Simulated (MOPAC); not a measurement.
**C6H6 (tetracyclo[2.2.0.02,6.03,5]hexane) at MNDOD**

What is the vertical ionisation energy of C6H6 (tetracyclo[2.2.0.02,6.03,5]hexane) at MNDOD? 

Program for the calculation: MOPAC 23.2.5.

3 further runs of the same task are left out: 3 set aside as unsound or not needed.

## (1) Starting point

The species is C6H6 (12 atoms), meant as a singlet with charge 0. SMILES: `C12C3C1C1C2C31`. Geometry: optimised at MNDOD. 

Bond lengths: C1–C2 1.552 Å, C1–C3 1.552 Å, C2–C3 1.552 Å, C3–C4 1.554 Å, C1–C5 1.554 Å, C4–C5 1.552 Å, C2–C6 1.554 Å, C4–C6 1.552 Å, C5–C6 1.552 Å, C1–H7 1.076 Å, C2–H8 1.076 Å, C3–H9 1.076 Å, C4–H10 1.076 Å, C5–H11 1.076 Å, C6–H12 1.076 Å. Some angles: C1–C2–C3 60.0°, C1–C2–C6 90.0°, C3–C2–C6 90.0°, C2–C1–C3 60.0°, C2–C1–C5 90.0°, C3–C1–C5 90.0°, C1–C3–C2 60.0°, C1–C3–C4 90.0°, C2–C3–C4 90.0°, C3–C4–C5 90.0°.

## (2) Vibrational wavenumbers at MNDOD

mol.mop

```
MNDOD FORCE THERMO(298,398,100) AUX(PRECISION=9) THREADS=1
frequencies of C6H6

C     -0.855718 1    -0.788134 1    -0.235145 1
C      0.585649 1    -0.670000 1    -0.799050 1
C      0.362395 1    -0.880630 1     0.722562 1
C      0.316971 1     0.659199 1     0.929063 1
C     -0.901124 1     0.751671 1    -0.028591 1
C      0.540212 1     0.869811 1    -0.592580 1
H     -1.659659 1    -1.471592 1    -0.447722 1
H      1.121048 1    -1.243775 1    -1.535805 1
H      0.690413 1    -1.650332 1     1.399843 1
H      0.605297 1     1.240928 1     1.787703 1
H     -1.745102 1     1.419081 1    -0.060002 1
H      1.035939 1     1.647126 1    -1.148259 1
```

Launch:

```
$ mopac mol.mop
```

mol.out:

```text
MOPAC v23.2.5
MNDOD CALCULATION RESULTS
[...]
           Empirical Formula: C6 H6  =    12 atoms
      MOLECULAR POINT GROUP   :   D3h
[...]
 DIPOLE           X         Y         Z       TOTAL
 POINT-CHG.     0.000     0.000    -0.000     0.000
 HYBRID        -0.000    -0.000     0.000     0.000
 SUM           -0.000    -0.000    -0.000     0.000
          GRADIENT NORM =   0.12043
[...]
          ZERO POINT ENERGY      66.618 KCAL/MOL
[...]
 FREQUENCY           545.57         C  1 -- C  5          +6.1% ( 65.8%)      0.0%
[...]
 FREQUENCY           747.19         C  2 -- C  5          +8.0% ( 84.2%)     83.2%
[...]
 FREQUENCY          3492.52         C  4 -- H 10         +29.6% ( 56.2%)    100.0%
[...]
 FREQUENCY          3494.91         C  3 -- H  9         +31.1% ( 57.5%)    100.0%
[...]
 FREQUENCY          3499.19         C  4 -- H 10         +15.6% ( 40.8%)    100.0%
[...]
 FREQUENCY          3509.68         C  5 -- H 11         +15.3% ( 40.7%)    100.0%
[...]
   TEMP. (K)   PARTITION FUNCTION   H.O.F.    ENTHALPY  HEAT CAPACITY ENTROPY
                                   KCAL/MOL   CAL/MOLE    CAL/K/MOL  CAL/K/MOL
 298.00  VIB.     0.1290D+01                   604.1386     8.7608     2.5326
         ROT.     0.1047D+05                   888.3052     2.9809    21.3747
         INT.     0.1350D+05                  1492.4438    11.7417    23.9074
         TRA.     0.6675D+27                  1480.5087     4.9681    38.9795
         TOT.                      121.885    2972.9525    16.7098    62.8869
 298.00  VIB.     0.1290D+01                   604.1386     8.7608     2.5326
         ROT.     0.1047D+05                   888.3052     2.9809    21.3747
[...]
           FORCE CONSTANT IN CARTESIAN COORDINATES (Millidynes/A)
    ATOM   CHEMICAL       X               Y               Z
   NUMBER   SYMBOL  FORCE CONSTANT  FORCE CONSTANT  FORCE CONSTANT
      1       C       10.170366        6.058543        9.271435
      2       C       10.170115        6.058940        9.271289
      3       C        4.002677       12.225675        9.271993
      4       C        4.002677       12.226516        9.271152
      5       C       10.170512        6.058122        9.271710
      6       C       10.169969        6.058520        9.271856
      7       H        3.382364        1.478274        3.089848
      8       H        3.382294        1.478458        3.089733
      9       H        0.526137        4.334064        3.090285
     10       H        0.526137        4.334723        3.089626
[...]
 * JOB ENDED NORMALLY *
[...]
```

It took 0.12 s on 1 thread of Arm Neoverse N1, shared host.

## (3) The doublet cation: the energy at MNDOD

calc.mop

```
MNDOD CHARGE=1 DISP 1SCF DOUBLET UHF AUX(PRECISION=9) THREADS=1
C6H6 energy

C -0.855718 1 -0.788134 1 -0.235145 1
C 0.585649 1 -0.670000 1 -0.799050 1
C 0.362395 1 -0.880630 1 0.722562 1
C 0.316971 1 0.659199 1 0.929063 1
C -0.901124 1 0.751671 1 -0.028591 1
C 0.540212 1 0.869811 1 -0.592580 1
H -1.659659 1 -1.471592 1 -0.447722 1
H 1.121048 1 -1.243775 1 -1.535805 1
H 0.690413 1 -1.650332 1 1.399843 1
H 0.605297 1 1.240928 1 1.787703 1
H -1.745102 1 1.419081 1 -0.060002 1
H 1.035939 1 1.647126 1 -1.148259 1
```

Launch:

```
$ mopac calc.mop
```

calc.out, cut to the lines that bear on the results:

```text
MOPAC v23.2.5
MNDOD CALCULATION RESULTS
[...]
           Empirical Formula: C6 H6  =    12 atoms
      MOLECULAR POINT GROUP   :   D3h
[...]
     SCF FIELD WAS ACHIEVED
[...]
                              SUM =        344.18689 KCAL/MOL = FINAL HEAT OF FORMATION
          TOTAL ENERGY            =       -837.53418 EV
          ELECTRONIC ENERGY       =      -3403.27208 EV
          CORE-CORE REPULSION     =       2565.73790 EV
          COSMO AREA              =        114.07 SQUARE ANGSTROMS
          COSMO VOLUME            =        103.86 CUBIC ANGSTROMS
          IONIZATION POTENTIAL    =         16.202614 EV
          ALPHA SOMO LUMO (EV)    =        -16.409 -4.831
          BETA  SOMO LUMO (EV)    =        -16.203 -9.261
          NO. OF ALPHA ELECTRONS  =         15
          NO. OF BETA  ELECTRONS  =         14
          MOLECULAR WEIGHT        =         78.1134         POINT GROUP:  D3h
[...]
                             CARTESIAN COORDINATES
   1    C       -0.855718000    -0.788134000    -0.235145000
[...]
              NET ATOMIC CHARGES AND DIPOLE CONTRIBUTIONS
  ATOM NO.   TYPE          CHARGE      No. of ELECS.   s-Pop       p-Pop
    1          C           0.001281        3.9987     1.27168     2.72704
    2          C           0.001513        3.9985     1.26996     2.72853
    3          C          -0.012104        4.0121     1.25055     2.76156
    4          C          -0.012084        4.0121     1.25053     2.76155
    5          C           0.001289        3.9987     1.27166     2.72705
    6          C           0.001501        3.9985     1.26996     2.72854
    7          H           0.163705        0.8363     0.83630
    8          H           0.165309        0.8347     0.83469
    9          H           0.180271        0.8197     0.81973
   10          H           0.180285        0.8197     0.81972
   11          H           0.163710        0.8363     0.83629
   12          H           0.165324        0.8347     0.83468
 DIPOLE           X         Y         Z       TOTAL
 POINT-CHG.     0.077    -0.015     0.125     0.147
 HYBRID        -0.281     0.067    -0.565     0.635
 SUM           -0.204     0.053    -0.440     0.488
[...]
                    (S**2)  =    0.757090
[...]
 * JOB ENDED NORMALLY *
[...]
```

It took 0.04 s on 1 thread of Arm Neoverse N1, shared host.

## (4) Results

Level: MNDOD.

| quantity | value |
| --- | --- |
| run 2, MNDOD: heat of formation | 121.9 kcal/mol |
| doublet cation: total energy | -30.77881 Eh |
| doublet cation: HOMO energy (over α and β) | -16.20 eV |
| doublet cation: LUMO energy (over α and β) | -9.26 eV |
| doublet cation: heat of formation | 344.2 kcal/mol |
| doublet cation: ⟨S²⟩ | 0.757 |
| vertical ionisation energy (to the doublet cation) | 9.640 eV |

In words: The vertical ionisation energy comes to 9.64 eV (930 kJ/mol).
